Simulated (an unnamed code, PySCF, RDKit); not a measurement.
C2H4 (SMILES C=C) and C2H4 (SMILES C=C) are pulled apart as rigid monomers along the line of their centres of mass, from the B3LYP-D3(BJ)/def2-TZVP minimum. Starting geometry (charge 0, multiplicity 1):
```json
[
 {"atom": "C", "x (Å)": "0.7226", "y (Å)": "0.1054", "z (Å)": "0.5433"},
 {"atom": "C", "x (Å)": "-0.5615", "y (Å)": "-0.2180", "z (Å)": "0.4987"},
 {"atom": "H", "x (Å)": "1.3121", "y (Å)": "0.2184", "z (Å)": "-0.3585"},
 {"atom": "H", "x (Å)": "1.2377", "y (Å)": "0.2709", "z (Å)": "1.4817"},
 {"atom": "H", "x (Å)": "-1.1537", "y (Å)": "-0.3316", "z (Å)": "1.3985"},
 {"atom": "H", "x (Å)": "-1.0740", "y (Å)": "-0.3826", "z (Å)": "-0.4415"},
 {"atom": "C", "x (Å)": "-0.2415", "y (Å)": "0.6980", "z (Å)": "4.2529"},
 {"atom": "C", "x (Å)": "0.0812", "y (Å)": "-0.5859", "z (Å)": "4.3049"},
 {"atom": "H", "x (Å)": "-0.3414", "y (Å)": "1.2242", "z (Å)": "3.3113"},
 {"atom": "H", "x (Å)": "-0.4193", "y (Å)": "1.2765", "z (Å)": "5.1515"},
 {"atom": "H", "x (Å)": "0.1804", "y (Å)": "-1.1095", "z (Å)": "5.2482"},
 {"atom": "H", "x (Å)": "0.2595", "y (Å)": "-1.1671", "z (Å)": "3.4083"}
]
```

Interaction energies with rigid monomers; basis-set methods are counterpoise corrected unless marked otherwise.

Programs: unnamed code (Gaussian basis) for Hartree–Fock, density functionals and correlated methods; PySCF for the dispersion terms; RDKit for the force fields.

| H5···H12 (Å) | UFF (meV) | PBE/def2-TZVPPD (meV) | PBE-D3(BJ)/def2-TZVPPD (meV) | r2SCAN-D3(BJ)/def2-TZVPPD (meV) | wB97X-V/def2-TZVPPD (meV) |
|---|---|---|---|---|---|
| 2.41 | 2.4 | 12.4 | -55.1 | -48.7 | (withheld) |
| 2.60 | (withheld) | -15.6 | -70.6 | -59.7 | -59.7 |
| 2.90 | -49.0 | -22.1 | -60.4 | -46.4 | -47.6 |
| 3.44 | -25.9 | -12.2 | -31.3 | -22.5 | -22.6 |
| 4.36 | -8.3 | -2.3 | -8.3 | -6.9 | -6.2 |

### Question
Some entries are withheld; supply them.

### Answer

- 2.41, wB97X-V/def2-TZVPPD (meV): -46.3
- 2.60, UFF (meV): -48.4

The unnamed code is a first-principles code.
